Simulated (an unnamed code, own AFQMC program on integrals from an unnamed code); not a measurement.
**Where AFQMC and coupled cluster stand for TaCH3SF2, singlet**

```yaml
atoms:
  - { symbol: C, position_ang: [-0.9198, -0.0875, 0.5969] }
  - { symbol: Ta, position_ang: [0.8409, -0.0405, -0.5918] }
  - { symbol: F, position_ang: [1.9882, -1.3398, 0.1187] }
  - { symbol: F, position_ang: [0.2779, -0.2172, -2.3697] }
  - { symbol: S, position_ang: [1.6239, 1.9354, -0.2384] }
  - { symbol: H, position_ang: [-1.3996, -1.0775, 0.4830] }
  - { symbol: H, position_ang: [-0.6869, 0.0766, 1.6621] }
  - { symbol: H, position_ang: [-1.6326, 0.6933, 0.2835] }
```

Basis def2-SVP with its core potentials. Only valence electrons are correlated. Integrals, coupled cluster, full CI and functionals: unnamed code; the random walks run on the same integrals in our own AFQMC program. ph-AFQMC/CISD is guided by a CISD state made of CCSD amplitudes; releasing the constraint for a short imaginary time cuts its bias at the price of noise, slowly where states lie close. Uncertainties: one standard error, sampling alone. No spin–orbit coupling. The metal's outer-core s and p shells are frozen, which shifts wave-function levels against functionals.

Determinant: RHF, the one that the program's search chose, which needn't be the lowest solution. The geometry is a PBE0/def2-SVP stationary point of this or a neighbouring charge and spin state.

No full CI on the walks' own integrals is used here. The released AFQMC energy serves as the reference, which it does only where one determinant dominates, the energy is flat over the last release times and near the phaseless one (40 meV or 2 meV an electron, half that with transition metals). On small molecules, where full CI could be run and the noise was under 10 meV, such values lay within 10 meV of it in 19 cases of 20, a flattering rate, since the rule was set on those same cases; what remains of the bias isn't in the error bar.

Cautions: no spin-orbit coupling; outer-core shells of the metal frozen; the released value is read at 1.20 1/Eh with a noise of 19 meV, more than in the cases checked (meV from the phaseless value at times in 1/Eh: -2 ± 14 at 0.24, 6 ± 14 at 0.48, 10 ± 16 at 0.80, 20 ± 19 at 1.20); released reference can be 30 meV off for metals.

* T1 diagnostic: 0.0224
* weight of the determinant in the CISD state: 0.756
* size of the correlated space: 32 electrons in 95 orbitals

Reference: AFQMC with the constraint released, correlation energy -23.290 ± 0.019 eV.

```json
{"level": "HF", "E − E(reference) (mEh)": "855.91 ± 0.71", "share of correlation (%)": "0.00"}
{"level": "MP2", "E − E(reference) (mEh)": "44.71 ± 0.71", "share of correlation (%)": "94.78"}
{"level": "CCSD", "E − E(reference) (mEh)": "33.21 ± 0.71", "share of correlation (%)": "96.12"}
{"level": "CCSD(T)", "E − E(reference) (mEh)": "3.06 ± 0.71", "share of correlation (%)": "99.64"}
{"level": "ph-AFQMC/CISD", "E − E(reference) (mEh)": "-0.73 ± 0.82", "share of correlation (%)": "100.09"}
```

Released energies are given only where the last usable release times agree within the noise; a slower fall can still hide under it.

Wall time with 8 atoms in the input: CCSD(T)/def2-SVP in the unnamed code, 4.6 s on one NVIDIA H100 GPU, with one thread of AMD EPYC 7R13 (Zen 3). The hosts and some GPUs were shared, so the times are rough. The unnamed code was a development build.
